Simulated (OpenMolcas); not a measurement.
# SiHF (SMILES F[SiH]), step by step, part 2 of 3

OpenMolcas 26.06.

### Step 5. An energy scan at SC-NEVPT2(2,2)/ANO-RCC-VDZP (DKH2, pt2 variant SC-NEVPT2) (run 4)

File step4.input:

```
>>> EXPORT MOLCAS_PRINT=2
>>> COPY $CurrDir/step2.RasOrb $Project.RasOrb
>>> ForEach K in (1, 2, 3, 4, 5, 6, 7, 8, 9)

&GATEWAY
 COORD=$CurrDir/point$K.xyz
 BASIS=ANO-RCC-VDZP
 GROUP=NoSym

&SEWARD

&RASSCF
 FILEORB=$Project.RasOrb
 SPIN=1
 NACTEL=2 0 0
 INACTIVE=11
 RAS2=2
 ORBLISTING=Nothing
 ORBAPPEAR=Compact

&CASPT2
 SC-NEVPT2
 FROZEN=6
>>> EndDo
```

Run with:

```bash
$ export MOLCAS_MEM=1860
$ pymolcas step4.input > step4.log
```

The log of the run:

```text
--- Start Module: gateway ---

                                              &GATEWAY

                       available to each process: 1.9 GB of memory, 1 thread

++    Symmetry information:
      ---------------------

                    Character Table for C1

                             E
                    a        1  x, y, xy, Rz, z, xz, Ry, yz, Rx, I
--

++    Basis set information:
      ----------------------

      Basis set label: F.ANO-RCC...3S2P1D.

      Electronic valence basis set:
      ------------------
      Associated Effective Charge   9.000000 au
      Associated Actual Charge      9.000000 au
      Nuclear Model: Point charge

      Shell  nPrim  nBasis  Cartesian Spherical Contaminant
         s      14       3        X
         p       9       2        X
         d       4       1                 X

      Basis set label: SI.ANO-RCC...4S3P1D.

      Electronic valence basis set:
      ------------------
      Associated Effective Charge  14.000000 au
      Associated Actual Charge     14.000000 au
      Nuclear Model: Point charge

      Shell  nPrim  nBasis  Cartesian Spherical Contaminant
         s      17       4        X
         p      12       3        X
         d       5       1                 X

      Basis set label: H.ANO-RCC...2S1P.

      Electronic valence basis set:
      ------------------
      Associated Effective Charge   1.000000 au
      Associated Actual Charge      1.000000 au
      Nuclear Model: Point charge

      Shell  nPrim  nBasis  Cartesian Spherical Contaminant
         s       8       2        X
         p       4       1        X
--

++    Molecular structure info:
      -------------------------

                    ************************************************
                    **** Cartesian Coordinates / bohr, angstrom ****
                    ************************************************

     Center  Label                x              y              z                     x              y              z
        1      F1              -1.926411      -0.209446      -1.092398             -1.019413      -0.110834      -0.578072
        2      SI2              0.486769       0.933838       0.374219              0.257587       0.494166       0.198028
        3      H3               1.686392      -1.357957       0.784803              0.892400      -0.718600       0.415300

                    ***************************************
                    *    InterNuclear Distances / bohr    *
                    ***************************************

               1 F1            2 SI2           3 H3
    1 F1       0.000000
    2 SI2      3.046556        0.000000
    3 H3       4.230285        2.619160        0.000000

                    *******************************************
                    *    InterNuclear Distances / angstrom    *
                    *******************************************

               1 F1            2 SI2           3 H3
    1 F1       0.000000
    2 SI2      1.612168        0.000000
    3 H3       2.238570        1.386000        0.000000
--

            Nuclear Potential Energy             48.83092075 au

--- Stop Module: gateway /rc=_RC_ALL_IS_WELL_ ---

--- Start Module: seward ---

                                              &SEWARD

                       available to each process: 1.9 GB of memory, 1 thread

               SEWARD will generate:
                  Multipole Moment integrals up to order  2
                  Kinetic Energy integrals
                  Nuclear Attraction integrals (point charge)
                  One-Electron Hamiltonian integrals
                  Velocity integrals
                  Relativistic Douglas-Kroll-Hess integrals:
                    - Parametrization         : EXP
                    - DKH order of Hamiltonian: 2
                    - DKH order of Properties : 0
                         - multipole moment operators
                         - electric potential operators
                         - contact operators
                  Orbital angular momentum around ( -0.4435   0.4330  -0.1978 )
                  Velocity quadrupole around ( -0.4435   0.4330  -0.1978 )
                  Atomic mean-field integrals
                  Two-Electron Repulsion integrals

                   Integrals are discarded if absolute value <: 1.00E-14
                   Integral cutoff threshold is set to       <: 1.00E-16

            Nuclear Potential Energy             48.83092075 au

      Basis set specifications :
      Symmetry species         a
      Basis functions           37

--- Stop Module: seward /rc=_RC_ALL_IS_WELL_ ---
--- Module seward spent 1 second ---

--- Start Module: rasscf ---

                                              &RASSCF

                       available to each process: 1.9 GB of memory, 1 thread

      Header of the ONEINT file:
      --------------------------

      OrdInt status: non-squared

      Cartesian coordinates in angstrom:
      -----------------------------------------------------
      No.  Label        X            Y            Z
      -----------------------------------------------------
       1   F1        -1.01941300  -0.11083400  -0.57807200
       2   SI2        0.25758700   0.49416600   0.19802800
       3   H3         0.89240000  -0.71860000   0.41530000
      -----------------------------------------------------
      Nuclear repulsion energy =   48.83092075

++    Wave function specifications:
      -----------------------------

[... 86 lines left out ...]
      energy=    -389.691122
[... 15 lines left out ...]
      RASSCF energy for state  1                   -389.69112248
[... 93 lines left out ...]
      Natural orbitals for root   1 are written to the RASORB.1 file
[... 91 lines left out ...]
  FINAL PC-NEVPT2 RESULT:
[... 15 lines left out ...]
      Reference energy:        -389.6911224754
[... 244 lines left out ...]
                                         RASSCF iterations: Energy and convergence statistics
[... 22 lines left out ...]
      conf/sym  11     Coeff  Weight
[... 24 lines left out ...]
      Final state energy(ies):
[... 84 lines left out ...]
      Spin density orbitals for root   1 are written to the SPDORB.1 file
[... 92 lines left out ...]
      Reference energy:        -389.7002433212
[... 16 lines left out ...]
      Total energy:            -389.9622012703
[... 251 lines left out ...]
      Convergence after 13 iterations
[... 16 lines left out ...]
      Natural orbitals and occupation numbers for root  1
[... 23 lines left out ...]
::    RASSCF root number  1 Total energy:   -389.69604093
[... 92 lines left out ...]
 ###    WARNING: User changed nr of frozen orbitals.                         ###
[... 84 lines left out ...]
      Total energy:            -389.9579519684
[... 15 lines left out ...]
      Reference weight:           0.92419
[... 257 lines left out ...]
      Note: transformation to natural orbitals
[... 12 lines left out ...]
      *                                                    Final results                                                     *
[... 20 lines left out ...]
      Von Neumann Entropy (Root   1) =  0.18039
[... 137 lines left out ...]
      Imaginary shift                            0.00
[... 40 lines left out ...]
      Reference weight:           0.92328
[... 27 lines left out ...]
::    SC-NEVPT2 Root  1     Total energy:   -389.94115640
[... 246 lines left out ...]
      printout of CI-coefficients larger than  0.05 for root  1
[... 12 lines left out ...]
++    Final optimization conditions:
[... 46 lines left out ...]
      Dipole Moment (debye):
[... 126 lines left out ...]
 Compute H0 matrices for state    1
[... 29 lines left out ...]
  FINAL SC-NEVPT2 RESULT:
[... 177 lines left out ...]
      Nuclear repulsion energy =   45.66471872
[... 90 lines left out ...]
      energy=    -389.624751
[... 15 lines left out ...]
      RASSCF energy for state  1                   -389.62475143
[... 93 lines left out ...]
      Natural orbitals for root   1 are written to the RASORB.1 file
[... 91 lines left out ...]
  FINAL PC-NEVPT2 RESULT:
[... 15 lines left out ...]
      Reference energy:        -389.6247514328
[... 244 lines left out ...]
                                         RASSCF iterations: Energy and convergence statistics
[... 22 lines left out ...]
      conf/sym  11     Coeff  Weight
[... 24 lines left out ...]
      Final state energy(ies):
[... 84 lines left out ...]
      Spin density orbitals for root   1 are written to the SPDORB.1 file
[... 92 lines left out ...]
      Reference energy:        -389.6040190228
[... 16 lines left out ...]
      Total energy:            -389.8664056966
[... 251 lines left out ...]
      Convergence after 14 iterations
[... 16 lines left out ...]
      Natural orbitals and occupation numbers for root  1
[... 23 lines left out ...]
::    RASSCF root number  1 Total energy:   -389.59296699
[... 92 lines left out ...]
 ###    WARNING: User changed nr of frozen orbitals.                         ###
[... 84 lines left out ...]
      Total energy:            -389.8547520317
[... 15 lines left out ...]
      Reference weight:           0.91849
[... 257 lines left out ...]
      Note: transformation to natural orbitals
[... 12 lines left out ...]
      *                                                    Final results                                                     *
[... 20 lines left out ...]
      Von Neumann Entropy (Root   1) =  0.99197
[... 26 lines left out ...]
      Charge (e):
                      =   -0.0000
      Dipole Moment (debye):
      Origin of the operator (angstrom)=   -1.6857    3.0012   -0.6013
                   X=  1.0378E+00               Y=  6.1353E-01               Z=  6.4429E-01           Total=  1.3670E+00
      Quadrupole Moment (debye*angstrom):
      Origin of the operator (angstrom)=   -1.6857    3.0012   -0.6013
                  XX= -2.0967E+01              XY=  4.3794E-01              XZ= -2.1076E+00              YY= -2.1843E+01
                  YZ= -2.8713E-01              ZZ= -1.8283E+01
      In traceless form (debye*angstrom)
                  XX= -9.0392E-01              XY=  6.5691E-01              XZ= -3.1614E+00              YY= -2.2177E+00
                  YZ= -4.3069E-01              ZZ=  3.1216E+00
--

      LoProp population analysis for root number:  1
      -----------------------------------------------

++    LoProp analysis:
      ----------------

++    Static properties:
      ------------------

      LoProp Charges per center

                   F1       SI2      H3
      Nuclear      9.0000  14.0000   1.0000
      Electronic  -9.5270 -13.4705  -1.0025

      Total       -0.5270   0.5295  -0.0025
--

      Natural Bond Order analysis for root number:  1

++    Natural Bond Order analysis
      ---------------------------
      Based on LoProp computed density
      -------------------------------------------------------------------------------------
      Atom A       Atom B       Bond Order
      -------------------------------------------------------------------------------------
      NBO located      1.000 non-bonded electrons on atom F1
      NBO located      1.000 non-bonded electrons on atom F1
      NBO located      0.995 non-bonded electrons on atom SI2
      NBO located      1.000 non-bonded electrons on atom SI2
      NBO located      0.998 non-bonded electrons on atom SI2
      NBO located      0.999 non-bonded electrons on atom SI2
      NBO located      0.999 non-bonded electrons on atom SI2
      The remaining    5.122 electrons are to be considered as diffuse
--

--

      Average orbitals are written to the RASORB file
      Natural orbitals for root   1 are written to the RASORB.1 file
      Spin density orbitals for root   1 are written to the SPDORB.1 file

--- Stop Module: rasscf /rc=_RC_ALL_IS_WELL_ ---

--- Start Module: caspt2 ---

                                              &CASPT2

                       available to each process: 1.9 GB of memory, 1 thread

 ###############################################################################
 ###    WARNING: User changed nr of frozen orbitals.                         ###
 ###############################################################################

++    Wave function specifications:
      -----------------------------

      Number of closed shell electrons          10
      Number of electrons in active shells       2
      Max number of holes in RAS1 space          0
      Max number of electrons in RAS3 space      0
      Number of inactive orbitals                5
      Number of active orbitals                  2
      Number of secondary orbitals              24
      Spin quantum number                      0.0
      State symmetry                             1
      Number of CSFs                             3
      Number of CASSCF root(s) available         1
      NEVPT2 state passed to geometry opt.       1
      A file JOBMIX will be created
      This is a CASSCF or RASSCF reference function
--

++    Orbital specifications:
      -----------------------

      Symmetry species                           1
                                                 a
      Frozen orbitals                            6
      Inactive orbitals                          5
      Active orbitals                            2
      Secondary orbitals                        24
      Deleted orbitals                           0
      Number of basis functions                 37
--

++    NEVPT2 specifications:
      ----------------------

      Type of calculation                        SS-NEVPT2
      Internal contraction for energies          partially and strongly contracted
                                                 (PC-NEVPT2 and SC-NEVPT2)
      Denominator threshold for SC-NEVPT2        1.00E-09
      Fock operator                              state-specific
      0th-order Hamiltonian                      DYALL
      IPEA shift                                 0.00
      Real shift                                 0.00
      Imaginary shift                            0.00
      The input orbitals will be transformed to quasi-canonical
--

--------------------------------------------------------------------------------
 Estimated memory requirements:
  POLY3 :                   250070
  RHS:                      257925
  SIGMA :                   262000
  PRPCTL:                        0
 Available workspace:    232490626

++ NEVPT2 computation for group   1

********************************************************************************
 Multi-State initialization phase begins for group   1
--------------------------------------------------------------------------------
********************************************************************************
 Compute H0 matrices for state    1
--------------------------------------------------------------------------------
--------------------------------------------------------------------------------
 H0 matrices have been computed.

********************************************************************************
  NEVPT2 EQUATION SOLUTION
--------------------------------------------------------------------------------

  Total nr of NEVPT2 parameters:
   Before reduction:       16643
   After  reduction:       15073

 Variance of |WF0>:       1.0993819050
-----------------------------------------------------------------------------------------------------------------------------

  FINAL PC-NEVPT2 RESULT:

      Reference energy:        -389.5896427568
      E2 (Non-variational):      -0.2613973324
      E2 (Variational):          -0.2613973324
      Total energy:            -389.8510400892
      Residual norm:              0.0000000000
      Reference weight:           0.91840

      Contributions to the PC-NEVPT2 correlation energy
      Active & Virtual Only:         -0.0000475205
      One Inactive Excited:          -0.0237630560
      Two Inactive Excited:          -0.2375867560

  FINAL SC-NEVPT2 RESULT:

      Reference energy:        -389.5896427568
      E2 (Non-variational):      -0.2613955258
      E2 (Variational):          -0.2613955258
      Total energy:            -389.8510382826
      Residual norm:              0.0000000000
      Reference weight:           0.91840

      Contributions to the SC-NEVPT2 correlation energy
      Active & Virtual only:         -0.0000475219
      One Inactive Excited:          -0.0237613680
      Two Inactive Excited:          -0.2375866360

   (Skip denominator check etc. with SC-NEVPT2 wavefunction)

   (Skipping property calculation,
    use PROP keyword to activate)
--

  Total SC-NEVPT2 energies:
::    SC-NEVPT2 Root  1     Total energy:   -389.85103828

  A NEW JOBIPH FILE NAMED 'JOBMIX' IS PREPARED.
********************************************************************************
--- Stop Module: caspt2 /rc=_RC_ALL_IS_WELL_ ---

>>> END FOREACH

.##################.
.# Happy landing! #.
.##################.

    Timing: Wall=22.11 User=16.94 System=3.95
```

It took 23 s on 1 thread of Arm Neoverse V2, shared host; peak memory 0.41 GiB.

The scan, from its lowest point:

```csv
H3–Si2 (Å),energy (kJ/mol)
1.386,23.2
1.541,0.0
1.695,11.2
1.926,55.3
2.234,124.4
2.619,196.6
3.081,251.5
3.697,282.1
4.622,291.9
```

(Continued in part 3 of 3.)
